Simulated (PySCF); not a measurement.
Gas-phase reaction: 2 t-C2H2Cl2 + C5H8 (cyclic) ⇌ 4 C2H3Cl + C

Energies from PySCF, thermal terms from the rigid-rotor harmonic-oscillator model, ideal gas at 1 bar. † marks an energy on the PBE0/def2-TZVP geometry and frequencies; other levels use their own. 6-31G* has spherical d functions here. Open shells (unrestricted): C (multiplicity 3); the rest are closed-shell singlets. Spin-orbit splitting is ignored; it lowers the true energy and changes the entropy of C. B3LYP is the form with VWN-RPA correlation.

```json
[
 {"level": "B3LYP/6-31G*", "ΔH°(298 K), kJ": "754"},
 {"level": "BLYP/def2-TZVP†", "ΔH°(298 K), kJ": "702"},
 {"level": "HF/def2-TZVP†", "ΔH°(298 K), kJ": "(withheld)"},
 {"level": "r2SCAN/def2-TZVP†", "ΔH°(298 K), kJ": "775"},
 {"level": "LDA/def2-TZVP†", "ΔH°(298 K), kJ": "(withheld)"}
]
```

Question: What belongs in the gaps?

Answer: 
- HF/def2-TZVP†, ΔH°(298 K), kJ: 536
- LDA/def2-TZVP†, ΔH°(298 K), kJ: 956
